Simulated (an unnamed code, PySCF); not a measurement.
Species: sum formula H$_{5}$SiNO$_{3}$, net charge 0, singlet state. 
Structure (B3LYP-D3(BJ)/def2-TZVP (unnamed code) minimum search):
```
Si
O 1 1.6330
H 2 0.9605 1 117.84
O 1 1.6443 2 106.50 3 60.69
H 4 0.9597 1 117.84 2 175.93
O 1 1.6443 2 106.50 3 -60.69
H 6 0.9597 1 117.84 2 -175.93
N 1 1.7058 2 113.19 3 -180.00
H 8 1.0086 1 119.30 2 70.60
H 8 1.0086 9 110.69 1 144.26
```


Property: enthalpy of formation at 298 K (from the atomisation energy, B3LYP-D3(BJ)/def2-TZVP harmonic zero-point and thermal terms from PySCF, and the atoms' enthalpies of formation in the G2/97 table, which holds older values for B and Si; no spin-orbit terms, and no core term in the frozen-core levels), in eV. Correlated levels leave the core frozen unless marked. UHF or UKS for open shells. Spin-orbit coupling is left out. No relativistic terms. The coupled-cluster limit lacks core correlation, which all-electron functionals hold. CBS marks a two-point X^-3 extrapolation of the correlation energy; Hartree-Fock from the larger set.

```tsv
level	program	enthalpy of formation at 298 K (eV)
PBE-D4/def2-TZVPD	unnamed code + dftd4	-11.64
r2SCAN-D3(BJ)/def2-TZVPD	unnamed code + dftd3	-10.99
```

Question: Estimate the value at CCSD(T)/CBS(aug-cc-pV(T+d)Z,aug-cc-pV(Q+d)Z) as computed with the unnamed code.

Answer: -11.51 eV
